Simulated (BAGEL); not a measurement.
**NO+ (nitrosonium) at 5 levels**

Wanted: a comparison of 5 runs (HF/STO-3G, HF/6-31G*, HF/aug-cc-pVTZ, CASPT2(10,8)/6-31G*, FCI/STO-3G) of NO+ (nitrosonium). 

The calculation is run with BAGEL 1.2.2.

## (1) The molecule

NO+: 2 atoms, total charge +1, spin state singlet. SMILES: `N#[O+]`. The N1–O2 distance was set to 1.223 Å, away from the relaxed value.

Bond lengths: N1–O2 1.223 Å.

## (2) A single-point energy at HF/STO-3G (density fitting with qzvpp-jkfit) (run 1)

hf.json reads:

```json
{ "bagel" : [

{
  "title" : "molecule",
  "basis" : "sto-3g",
  "df_basis" : "qzvpp-jkfit",
  "angstrom" : "true",
  "geometry" : [
    { "atom" : "N", "xyz" : [    0.000000,    0.000000,   -0.159480 ] },
    { "atom" : "O", "xyz" : [    0.000000,    0.000000,    1.063220 ] }
  ]
},
{
  "title" : "hf",
  "charge" : 1
},
{
  "title" : "print",
  "file" : "orbitals.molden",
  "orbitals" : "true"
}

]}
```

Started as:

```bash
$ BAGEL_NUM_THREADS=1 BAGEL hf.json > hf.out
```

What it wrote:

```text
* using 1 threads per process

  ===============================================================
  ===============================================================

  *** Geometry ***

  { "atom" : "N", "xyz" : [      0.000000,      0.000000,     -0.301374 ] },
  { "atom" : "O", "xyz" : [      0.000000,      0.000000,      2.009195 ] },

  Number of auxiliary basis functions:      154

  Since a DF basis is specified, we compute 2- and 3-index integrals:
    o Being stored without compression. Storage requirement is 0.000 GB

  Number of basis functions:       10
  Number of electrons      :       15

    * METHOD: MOLECULE                             0.02

  *** RHF ***

  === Nuclear Repulsion ===
    24.2364633986

      * DIIS with orbital gradients will be used.

  === RHF iteration (sto-3g) ===
      0       -127.16466852          0.03242219           0.00
      1       -127.15192872          0.04718636           0.00
      2       -127.18334890          0.00130186           0.00
      3       -127.18345249          0.00029133           0.00
      4       -127.18345825          0.00012492           0.00
      5       -127.18345947          0.00000804           0.00
      6       -127.18345947          0.00000157           0.00
      7       -127.18345947          0.00000016           0.00
      8       -127.18345947          0.00000000           0.00
    * SCF iteration converged.

    * Permanent dipole moment:
           (    0.000000,     0.000000,     0.268344) a.u.

    * METHOD: HF                                   0.02

    * METHOD: PRINT                                0.00

  ===============================================================
```

Wall time 0.18 s (1 thread of Arm Neoverse V2, shared host).

## (3) The energy at HF/6-31G(d) (density fitting with qzvpp-jkfit, spherical functions) (run 2)

input.json reads:

```json
{ "bagel": [

{
  "title": "molecule",
  "basis": "6-31gs.json",
  "df_basis": "qzvpp-jkfit",
  "angstrom": true,
  "geometry": [
    { "atom": "N", "xyz": [    0.000000,    0.000000,   -0.159480 ] },
    { "atom": "O", "xyz": [    0.000000,    0.000000,    1.063220 ] }
  ]
},
{
  "title": "hf",
  "charge": 1
},
{
  "title": "print",
  "file": "orbitals.molden",
  "orbitals": true
}

]}
```

The basis set 6-31G* is read from a file made from the Basis Set Exchange's data (not shown).

Started as:

```bash
$ BAGEL_NUM_THREADS=1 BAGEL input.json > input.out
```

What it wrote:

```text
* using 1 threads per process

  ===============================================================
  ===============================================================

  *** Geometry ***

  { "atom" : "N", "xyz" : [      0.000000,      0.000000,     -0.301374 ] },
  { "atom" : "O", "xyz" : [      0.000000,      0.000000,      2.009195 ] },

  Number of auxiliary basis functions:      154

  Since a DF basis is specified, we compute 2- and 3-index integrals:
    o Being stored without compression. Storage requirement is 0.001 GB

  Number of basis functions:       28
  Number of electrons      :       15

    * METHOD: MOLECULE                             0.02

  *** RHF ***

  === Nuclear Repulsion ===
    24.2364633986

      * DIIS with orbital gradients will be used.

  === RHF iteration (6-31gs.json) ===
      0       -128.74085941          0.03995049           0.00
      1       -128.70727894          0.05147899           0.00
      2       -128.81702927          0.00538213           0.00
      3       -128.81858224          0.00085092           0.00
      4       -128.81866665          0.00018996           0.00
      5       -128.81867033          0.00007879           0.00
      6       -128.81867135          0.00000888           0.00
      7       -128.81867136          0.00000168           0.00
      8       -128.81867136          0.00000060           0.00
      9       -128.81867136          0.00000013           0.00
     10       -128.81867136          0.00000001           0.00
     11       -128.81867136          0.00000001           0.00
    * SCF iteration converged.

    * Permanent dipole moment:
           (    0.000000,    -0.000000,     0.487987) a.u.

    * METHOD: HF                                   0.03

    * METHOD: PRINT                                0.00

  ===============================================================
```

Wall time 0.2 s (1 thread of Arm Neoverse V2, shared host).

Runs 3 to 4 aren't shown in full; the table further down has their settings and results.

## (4) The energy at FCI/STO-3G (density fitting with qzvpp-jkfit) (run 5)

input.json reads:

```json
{ "bagel" : [

{
  "title" : "molecule",
  "basis" : "sto-3g",
  "df_basis" : "qzvpp-jkfit",
  "angstrom" : true,
  "geometry" : [
    { "atom" : "N", "xyz" : [       0.000000,       0.000000,      -0.159480 ] },
    { "atom" : "O", "xyz" : [       0.000000,       0.000000,       1.063220 ] }
  ]
},

{ "title" : "hf", "charge" : 1 },

{ "title" : "fci", "nstate" : 1, "charge" : 1, "ncore" : 2 }

]}
```

Started as:

```bash
$ BAGEL_NUM_THREADS=1 BAGEL input.json > input.out
```

What it wrote:

```text
* using 1 threads per process

  ===============================================================
  ===============================================================

  *** Geometry ***

  { "atom" : "N", "xyz" : [      0.000000,      0.000000,     -0.301374 ] },
  { "atom" : "O", "xyz" : [      0.000000,      0.000000,      2.009195 ] },

  Number of auxiliary basis functions:      154

  Since a DF basis is specified, we compute 2- and 3-index integrals:
    o Being stored without compression. Storage requirement is 0.000 GB

  Number of basis functions:       10
  Number of electrons      :       15

    * METHOD: MOLECULE                             0.02

  *** RHF ***

  === Nuclear Repulsion ===
    24.2364633986

      * DIIS with orbital gradients will be used.

[... 6 lines left out ...]
    * SCF iteration converged.
[... 1 line left out ...]
    * Permanent dipole moment:
[... 25 lines left out ...]
      0  0      -127.18345947     1.19e-02      0.00
      1  0      -127.36446396     6.16e-03      0.00
      2  0      -127.39929755     3.05e-03      0.00
[... 16 lines of this table left out ...]
     19  0      -127.41244514     1.36e-10      0.00
    ** throwing out 1 trial vectors **
     20  0 *    -127.41244514     5.31e-11      0.00

     * ci vector, state   0, <S^2> = 0.0000
       22222...     0.9269963395
       2222..2.    -0.1038837828
       222.22..    -0.1038837828
       2222.2..    -0.0764022773
       222.2.2.    -0.0764022773
       2222.ab.    -0.0741398410
       2222.ba.    -0.0741398410
       222.2ab.     0.0741398410
       222.2ba.     0.0741398410
       222ab.2.     0.0741398410
       222ba.2.     0.0741398410
       222ba2..    -0.0741398410
       222ab2..    -0.0741398410
       2.222.2.    -0.0535920150
       2.2222..    -0.0535920150
       222..22.     0.0506159427

    * METHOD: FCI                                  0.02

  ===============================================================
```

Wall time 0.22 s (1 thread of Arm Neoverse V2, shared host).

## (5) All runs side by side

```csv
run,level,iteration cap,active rule,energy (Eh),HOMO energy (eV),LUMO energy (eV),HOMO–LUMO gap (eV),wall time
1,HF/STO-3G (density fitting with qzvpp-jkfit),–,–,-127.183459,-28.65,-9.24,19.41,0.18 s
2,"HF/6-31G* (density fitting with qzvpp-jkfit, spherical functions)",–,–,-128.818671,-28.92,-9.82,19.10,0.2 s
3,HF/aug-cc-pVTZ (density fitting with qzvpp-jkfit),–,–,-128.871174,-28.75,-9.64,19.11,0.32 s
4,"CASPT2(10,8)/6-31G* (density fitting with qzvpp-jkfit, spherical functions)",200,valence,-129.195590,–,–,–,1.9 s
5,FCI/STO-3G (density fitting with qzvpp-jkfit),–,–,-127.412445,–,–,–,0.22 s
```

## (6) Results

| quantity | value |
| --- | --- |
| run 5: total energy | -127.41245 Eh |

In words: Against full CI in this basis: HF +229.0 mEh. Over runs 1, 2, 3 the HOMO–LUMO gap runs from 19.10 eV (HF/6-31G*) to 19.41 eV (HF/STO-3G). In runs 1, 5 the basis is minimal, so the values are rough. All runs together took 2.8 s, the longest 1.9 s.
